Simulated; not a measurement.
Harmonic frequencies (cm⁻¹) at PBE0-D4/def2-TZVP from the program: 189, 217, 398, 419, 488, 552, 647, 717, 726, 794, 810, 874, 884, 939, 942, 975, 1034, 1045, 1095, 1109, 1160, 1174, 1188, 1213, 1235, 1241, 1310, 1396, 1453, 1475, 1502, 1507, 1666, 1674, 3068, 3073, 3110, 3125, 3181, 3191, 3200, 3209.

**Question.** Which molecule is it?
A. `C12C3C4C1C1C2C3C41`
B. `c1ccc2c(c1)CC2`
C. `C=Cc1ccccc1`
D. `CC#CC#CC1CC1`

**Answer.** B.

Wall-clock times of runs on species here: PBE0-D4/def2-TZVP vibrational analysis (4 runs), 90 s to 3.1 min each. They ran on one NVIDIA H100 GPU, with 2 threads of AMD EPYC 7R13. Shared hosts and GPUs; development build.
